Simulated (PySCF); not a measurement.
C4H6, SMILES C1[C@H]2C[C@@H]12, point group C2v.

Level: PBE0/pcSseg-1 in PySCF (density fitting, grid level 2); geometry and Hessian at that level, cubic constants and property derivatives from steps of ±0.6 along each species' dimensionless normal coordinates, second-order vibrational perturbation theory. The parent has the commonest isotopes.

Equilibrium geometry (Å):

| atom | x | y | z |
| --- | --- | --- | --- |
| C1 | -1.1205 | 0.0927 | -0.3145 |
| C2 | -0.1304 | -0.3332 | 0.7154 |
| C3 | 1.0565 | -0.4761 | -0.1753 |
| C4 | 0.2136 | 0.7523 | -0.2275 |
| H5 | -1.3360 | -0.5720 | -1.1582 |
| H6 | -1.9803 | 0.6668 | 0.0328 |
| H7 | -0.1982 | -0.3284 | 1.7963 |
| H8 | 2.0386 | -0.3833 | 0.2899 |
| H9 | 1.0200 | -1.1876 | -1.0075 |
| H10 | 0.4722 | 1.7874 | -0.0414 |

Species: parent. Output of the displacement run:

```
mode    cm-1    km/mol   phi_rrr   E(+)/cm-1  E(-)/cm-1
  1    436.25     1.51     -59.2      77.25      81.50
  2    713.52     8.59    -116.9     128.00     136.50
  3    778.32    76.57      -0.1     140.05     140.35
  4    871.87     0.00      -0.5     157.56     157.59
  5    905.86     0.23      86.7     166.28     160.04
  6    938.46     0.00      -0.1     169.14     169.15
  7    951.08     0.01      -1.9     171.97     171.62
  8   1009.95     5.28      -0.9     182.50     183.06
  9   1080.36     0.00      -0.7     195.51     195.56
 10   1109.27     1.09       0.8     199.56     200.17
 11   1114.59     0.13      56.9     202.88     198.83
 12   1134.19    16.26      -1.9     205.17     204.93
 13   1181.05    13.07      -0.2     212.92     212.65
 14   1181.48     0.00      -0.4     213.13     213.17
 15   1322.37     2.27    -138.6     233.17     243.14
 16   1335.84     0.00       0.6     240.77     240.42
 17   1482.30     0.23      -2.6     266.82     267.11
 18   1530.36     0.53     -81.4     272.68     278.54
 19   3067.67    43.36   -1142.8     513.17     595.35
 20   3073.39    32.90      22.2     556.11     554.35
 21   3176.70    20.10    -968.4     539.07     608.69
 22   3179.13     7.94      22.6     575.00     573.66
 23   3243.68     0.80      30.0     587.60     585.53
 24   3256.80     0.26    1360.7     637.76     539.94
```

For the shielding of C1 (σe = 154.64 ppm):

```json
{"mode": "1", "ω (cm⁻¹)": "436", "Σr φrrs (cm⁻¹)": "-22", "∂σ/∂q": "-2.953", "∂²σ/∂q²": "-1.658"}
{"mode": "2", "ω (cm⁻¹)": "714", "Σr φrrs (cm⁻¹)": "82", "∂σ/∂q": "-2.546", "∂²σ/∂q²": "-0.440"}
{"mode": "3", "ω (cm⁻¹)": "778", "Σr φrrs (cm⁻¹)": "4", "∂σ/∂q": "0.001", "∂²σ/∂q²": "-0.922"}
{"mode": "4", "ω (cm⁻¹)": "872", "Σr φrrs (cm⁻¹)": "0", "∂σ/∂q": "-0.002", "∂²σ/∂q²": "-1.449"}
{"mode": "5", "ω (cm⁻¹)": "906", "Σr φrrs (cm⁻¹)": "-186", "∂σ/∂q": "3.378", "∂²σ/∂q²": "0.489"}
{"mode": "6", "ω (cm⁻¹)": "938", "Σr φrrs (cm⁻¹)": "-2", "∂σ/∂q": "0.004", "∂²σ/∂q²": "-1.030"}
{"mode": "7", "ω (cm⁻¹)": "951", "Σr φrrs (cm⁻¹)": "-15", "∂σ/∂q": "1.149", "∂²σ/∂q²": "-1.242"}
{"mode": "8", "ω (cm⁻¹)": "1010", "Σr φrrs (cm⁻¹)": "-5", "∂σ/∂q": "-0.003", "∂²σ/∂q²": "-0.360"}
{"mode": "9", "ω (cm⁻¹)": "1080", "Σr φrrs (cm⁻¹)": "-4", "∂σ/∂q": "-0.005", "∂²σ/∂q²": "-0.171"}
{"mode": "10", "ω (cm⁻¹)": "1109", "Σr φrrs (cm⁻¹)": "-18", "∂σ/∂q": "1.171", "∂²σ/∂q²": "-0.506"}
{"mode": "11", "ω (cm⁻¹)": "1115", "Σr φrrs (cm⁻¹)": "529", "∂σ/∂q": "0.024", "∂²σ/∂q²": "-0.309"}
{"mode": "12", "ω (cm⁻¹)": "1134", "Σr φrrs (cm⁻¹)": "-13", "∂σ/∂q": "-0.005", "∂²σ/∂q²": "-0.224"}
{"mode": "13", "ω (cm⁻¹)": "1181", "Σr φrrs (cm⁻¹)": "3", "∂σ/∂q": "0.001", "∂²σ/∂q²": "-0.533"}
{"mode": "14", "ω (cm⁻¹)": "1181", "Σr φrrs (cm⁻¹)": "-5", "∂σ/∂q": "-0.006", "∂²σ/∂q²": "-0.583"}
{"mode": "15", "ω (cm⁻¹)": "1322", "Σr φrrs (cm⁻¹)": "-989", "∂σ/∂q": "-4.069", "∂²σ/∂q²": "-0.276"}
{"mode": "16", "ω (cm⁻¹)": "1336", "Σr φrrs (cm⁻¹)": "2", "∂σ/∂q": "3.306", "∂²σ/∂q²": "-0.506"}
{"mode": "17", "ω (cm⁻¹)": "1482", "Σr φrrs (cm⁻¹)": "-19", "∂σ/∂q": "-0.123", "∂²σ/∂q²": "-0.281"}
{"mode": "18", "ω (cm⁻¹)": "1530", "Σr φrrs (cm⁻¹)": "-525", "∂σ/∂q": "-2.367", "∂²σ/∂q²": "-0.454"}
{"mode": "19", "ω (cm⁻¹)": "3068", "Σr φrrs (cm⁻¹)": "-1271", "∂σ/∂q": "-6.900", "∂²σ/∂q²": "-0.715"}
{"mode": "20", "ω (cm⁻¹)": "3073", "Σr φrrs (cm⁻¹)": "16", "∂σ/∂q": "6.311", "∂²σ/∂q²": "-0.844"}
{"mode": "21", "ω (cm⁻¹)": "3177", "Σr φrrs (cm⁻¹)": "-317", "∂σ/∂q": "-0.623", "∂²σ/∂q²": "-0.868"}
{"mode": "22", "ω (cm⁻¹)": "3179", "Σr φrrs (cm⁻¹)": "-1", "∂σ/∂q": "1.468", "∂²σ/∂q²": "-0.972"}
{"mode": "23", "ω (cm⁻¹)": "3244", "Σr φrrs (cm⁻¹)": "0", "∂σ/∂q": "0.006", "∂²σ/∂q²": "-0.281"}
{"mode": "24", "ω (cm⁻¹)": "3257", "Σr φrrs (cm⁻¹)": "263", "∂σ/∂q": "0.852", "∂²σ/∂q²": "-0.267"}
```

Task: Work out the zero-point average of this shielding.

Result: With ⟨qs⟩ = −Σr φrrs/(4ωs) and ⟨qs²⟩ = 1/2: the mean displacements are 0.013, -0.029, -0.001, 0.000, 0.051, 0.000, 0.004, 0.001, 0.001, 0.004, -0.119, 0.003, -0.001, 0.001, 0.187, 0.000, 0.003, 0.086, 0.104, -0.001, 0.025, 0.000, 0.000, -0.020. The anharmonic term Σ (∂σ/∂q)⟨q⟩ is -1.51 ppm, the harmonic term ¼ Σ ∂²σ/∂q² is -3.60 ppm, so ⟨σ⟩ = 149.54 ppm.

Timing: of two timed runs behind this (inputs of 10 atoms), the shorter needed 5.5 min of wall time and the longer 22 min, on one thread of Intel Xeon Platinum 8488C. The hosts were shared, so the times are rough.
